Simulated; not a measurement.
# One shape, several levels: singlet PO+

We compute a comparison of 6 runs (B2PLYP/STO-3G, SVWN5/STO-3G, r2SCAN0/STO-3G, CCSDTQ/STO-3G, CCSD(T)/STO-3G, FCI/STO-3G) of singlet PO+. 

The results are computed with an electronic-structure code.

## Step 1: The structure to begin with

PO+: 2 atoms, total charge +1, spin state singlet. SMILES of the parent species: `O=[P]`. Geometry: relaxed at PBE0-D4/def2-TZVP. That shape belongs to the parent species and isn't relaxed for this state.

Bond lengths: O1–P2 1.474 Å.

## Step 2: A single-point energy at B2PLYP/STO-3G (run 1)

input.yaml

```yaml
crystal:
  periodic: [false, false, false]
  atoms:
    - {symbol: O, position_ang: [0.000000, -0.000000, -0.009450]}
    - {symbol: P, position_ang: [-0.000000, 0.000000, 1.464540]}
basis:
  gaussian: {orbitals: STO-3G}
hamiltonian: {xc: {name: B2PLYP}}
total_charge: 1
correlation: {frozen_orbitals: {O: 1, P: 5}}
accuracy: high
```

Launch:

```
$ dft run input.yaml --threads 1 --pin off --max-ram 3480MiB --events-out events.jsonl --progress --plain --runs-dir runs
```

The program printed:

```text
Warning: RAYON_NUM_THREADS=1 ignored (pool sized by the plan → 1); use --threads N
Functional definition: B2PLYP
  name "B2PLYP"
  parameter a = 0.53
  parameter c = 0.27
  exchange = (1 - a)*b88_x + a*exact_x
  correlation = (1 - c)*lyp_c + c*(mp2_os + mp2_ss)
224 factors; integrals over basis functions are off by at most 1.2e-8 eV
mean field evaluation 1: about -11173.6881 eV, gradient 5.5e1 eV
mean field evaluation 2: about -11173.6979 eV, gradient 5.5e1 eV
mean field evaluation 4: about -11187.3698 eV, gradient 2.0e0 eV
mean field evaluation 8: about -11187.3871 eV, gradient 3.2e-1 eV
mean field evaluation 16: about -11187.3804 eV, gradient 1.4e-6 eV
mean field -11187.38038331 eV, -411.1286460078 hartree, gradient 4.5e-10 eV, S^2 0.000000; 0 other end points of the search recorded, 0 dependent functions left out
6 core orbitals not correlated: weight in the atoms' cores, before any rotation towards them, 1.000 or more for the frozen orbitals, at most 0.000 for the correlated occupied ones
reference -11187.38039443 eV, -411.1286464165 hartree; 5, 5 occupied and 3, 3 virtual orbitals, 224 factors
second order -7.31464680 eV of doubles, -0.00000000 eV of singles
Total energy: -11189.35534907 eV, -411.2012246607 hartree
```

It took 0.5 s on 1 thread of Intel Xeon Platinum 8488C (Sapphire Rapids), shared host.

## Step 3: A single-point energy at SVWN5/STO-3G (run 2)

job.yaml

```yaml
crystal:
  periodic: [false, false, false]
  atoms:
    - {symbol: O, position_ang: [0.000000, -0.000000, -0.009450]}
    - {symbol: P, position_ang: [-0.000000, 0.000000, 1.464540]}
basis:
  gaussian:
    orbitals: STO-3G
hamiltonian:
  xc: {name: SVWN5}
total_charge: 1
accuracy: high
```

Launch:

```
$ dft run job.yaml --threads 1 --pin off --max-ram 3480MiB --events-out events.jsonl --progress --plain --runs-dir runs
```

The program printed:

```text
Warning: RAYON_NUM_THREADS=1 ignored (pool sized by the plan → 1); use --threads N
Functional definition: SVWN5
  name "SVWN5"
  exchange = slater_x
  correlation = vwn5_c
224 factors; integrals over basis functions are off by at most 1.2e-8 eV
mean field evaluation 1: about -11127.4568 eV, gradient 6.2e1 eV
mean field evaluation 2: about -11018.1584 eV, gradient 1.3e2 eV
mean field evaluation 4: about -11131.9532 eV, gradient 5.8e1 eV
mean field evaluation 8: about -11145.3214 eV, gradient 5.9e-1 eV
mean field evaluation 16: about -11145.3015 eV, gradient 3.7e-6 eV
mean field -11145.30152464 eV, -409.5822764739 hartree, gradient 2.8e-9 eV, S^2 0.000000; 0 other end points of the search recorded, 0 dependent functions left out
reference -11145.30152562 eV, -409.5822765100 hartree; 11, 11 occupied and 3, 3 virtual orbitals, 224 factors
Total energy: -11145.30152562 eV, -409.5822765100 hartree
```

It took 0.26 s on 1 thread of Intel Xeon Platinum 8488C (Sapphire Rapids), shared host.

Runs 3 to 4 aren't shown in full; the table further down has their settings and results.

## Step 4: The energy at CCSD(T)/STO-3G (run 5)

molecule.yaml

```yaml
crystal:
  periodic: [false, false, false]
  atoms:
    - {symbol: O, position_ang: [0.000000, -0.000000, -0.009450]}
    - {symbol: P, position_ang: [-0.000000, 0.000000, 1.464540]}
basis:
  gaussian:
    orbitals: STO-3G
total_charge: 1
magnetization:
  spin_polarized: false
  initial_magnetization: 0
correlation:
  method: ccsd_t
  frozen_orbitals: {O: 1, P: 5}
accuracy: high
scf:
  omitted_lower_state_checks: [cluster_reference, increment]
```

Launch:

```
$ dft run molecule.yaml --threads 1 --pin off --max-ram 3480MiB --events-out events.jsonl --progress --plain --runs-dir runs
```

The program printed (excerpt; [...] marks lines left out):

```text
Warning: RAYON_NUM_THREADS=1 ignored (pool sized by the plan → 1); use --threads N
Functional definition: HF
  name "HF"
[...]
224 factors; integrals over basis functions are off by at most 1.2e-8 eV
[...]
mean field -11170.16061801 eV, -410.4958313051 hartree, gradient 6.9e-8 eV, S^2 0.000000; 0 other end points of the search recorded, 0 dependent functions left out; unrestricted orbitals would lower it
6 core orbitals not correlated: weight in the atoms' cores, before any rotation towards them, 1.000 or more for the frozen orbitals, at most 0.000 for the correlated occupied ones
reference -11170.16061801 eV, -410.4958313051 hartree; 5, 5 occupied and 3, 3 virtual orbitals, 224 factors
second order -5.10746587 eV of doubles, -0.00000000 eV of singles
cycle   1  -3.69489550 eV  change     1.4e0 eV  update   2.2e-1
[...]
cycle  18  -4.46512725 eV  change   4.6e-11 eV  update  5.2e-10
perturbative correction -0.38823778 eV, -0.0142674752 hartree
Total energy: -11175.01398304 eV, -410.6741891803 hartree
Checks for a lower state left out: cluster_reference, increment
```

It took 0.14 s on 1 thread of Intel Xeon Platinum 8488C (Sapphire Rapids), shared host.

## Step 5: The energy at FCI/STO-3G (run 6)

in.yaml

```yaml
crystal:
  periodic: [false, false, false]
  atoms:
    - symbol: O
      position_ang: [0.000000, -0.000000, -0.009450]
    - symbol: P
      position_ang: [-0.000000, 0.000000, 1.464540]
basis:
  gaussian:
    orbitals: STO-3G
total_charge: 1
correlation:
  method: fci
  frozen_orbitals: {O: 1, P: 5}
accuracy: high
```

Launch:

```
$ dft run in.yaml --threads 1 --pin off --max-ram 3480MiB --events-out events.jsonl --progress --plain --runs-dir runs
```

The program printed:

```text
Warning: RAYON_NUM_THREADS=1 ignored (pool sized by the plan → 1); use --threads N
[... 2 set-up lines as earlier in the session ...]
  exchange = exact_x
  correlation = 0
224 factors; integrals over basis functions are off by at most 1.2e-8 eV
mean field evaluation 1: about -11159.5012 eV, gradient 4.9e1 eV
mean field evaluation 2: about -11159.5223 eV, gradient 4.9e1 eV
mean field evaluation 4: about -11170.0579 eV, gradient 6.4e0 eV
mean field evaluation 8: about -11170.1606 eV, gradient 4.7e-2 eV
mean field -11170.16061801 eV, -410.4958313051 hartree, gradient 6.9e-8 eV, S^2 0.000000; 0 other end points of the search recorded, 0 dependent functions left out; unrestricted orbitals would lower it
mean field evaluation 16: about -11170.5127 eV, gradient 2.2e0 eV
6 core orbitals not correlated: weight in the atoms' cores, before any rotation towards them, 1.000 or more for the frozen orbitals, at most 0.000 for the correlated occupied ones
reference -11170.16061801 eV, -410.4958313051 hartree; 5, 5 occupied and 3, 3 virtual orbitals, 224 factors
state -11175.05324323 eV, -410.6756319656 hartree
Total energy: -11175.05324323 eV, -410.6756319656 hartree
```

Run time: 0.16 s. Hardware: 1 thread of Intel Xeon Platinum 8488C (Sapphire Rapids), shared host.

## Step 6: All runs side by side

```
run           level  frozen core orbitals  energy (Eh)  wall time
  1   B2PLYP/STO-3G                     6  -411.201225      0.5 s
  2    SVWN5/STO-3G                     –  -409.582277     0.26 s
  3  r2SCAN0/STO-3G                     –  -411.347547     0.87 s
  4   CCSDTQ/STO-3G                     6  -410.674857      2.2 s
  5  CCSD(T)/STO-3G                     6  -410.674189     0.14 s
  6      FCI/STO-3G                     6  -410.675632     0.16 s
```

## Step 7: Outcome

| quantity | value |
| --- | --- |
| run 6: total energy | -410.67563 Eh |
| run 6: correlation energy (6 core orbitals frozen) | -179.8 mEh |

**Reading.** Against full CI in this basis: CCSDTQ +0.8 mEh; CCSD(T) +1.4 mEh. Totals of different functionals can't be ranked against each other. In runs 4, 5 the T1 diagnostic is large, so a single reference may not serve. In runs 1, 2, 3, 4, 5, 6 the basis is minimal, so dipoles, gaps and forces are rough. All runs together took 4.2 s, the longest 2.2 s.
